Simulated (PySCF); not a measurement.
Gas-phase reaction: 2 AlH₂Cl + C₄H₈ (1-butene) = 2 Al(CH₃)₂Cl

Energies from PySCF, thermal terms from the rigid-rotor harmonic-oscillator model, ideal gas at 1 bar. † marks an energy on the PBE0/def2-TZVP geometry and frequencies; other levels use their own. MP2 freezes the core. All species are closed-shell singlets. AlH₂Cl, Al(CH₃)₂Cl: computed as isolated molecules; such fragments, hydroxides, amides, oligomers or adducts are transient or little studied in the gas. MP2 isn't extrapolated to the basis-set limit.

PBE/def2-SVP gives ΔH°(298 K) = -262 kJ.

### Question
What do MP2/def2-TZVPP†, M06-2X/def2-TZVP†, ωB97M-V/def2-TZVP† give?

### Answer
MP2/def2-TZVPP†: -282 kJ; M06-2X/def2-TZVP†: -296 kJ; ωB97M-V/def2-TZVP†: -276 kJ. For scale, ΔH°(298 K) is -262 kJ at this level, -276 kJ at ωB97M-V/def2-TZVP†, and runs from -299 to -212 kJ over the 18 levels computed († marks an energy on the PBE0/def2-TZVP geometry).
